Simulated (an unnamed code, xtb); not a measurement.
Final energies of hydrogen isocyanide (drawn as [C-]#[NH+]), multiplicity 1 in kcal/mol relative to the start "positions of C1 and N2 exchanged", each level at its own relaxed geometry (xtb for GFN2-xTB, else the unnamed code in def2-TZVP; correlated levels with the program's default frozen cores; the unnamed code runs restricted). A few starts can't show that the lowest structure is among them.

The structure taken as zero, at frozen-core CCSD(T)/def2-TZVP:

```xyz
3

C     -0.0295    -0.0042    -0.0005
N      1.1177     0.1620     0.0190
H     -1.0882    -0.1576    -0.0185
```
Charge 0, spin multiplicity 1.

```tsv
start	ends at CCSD(T) as	GFN2-xTB	HF	MP2	CCSD(T)
every atom displaced at random, sigma 0.40 A	same bonds (C∞v)	20.0	10.6	18.5	15.5
positions of C1 and N2 exchanged	C#N (C∞v)	0.0	0.0	0.0	0.0
```
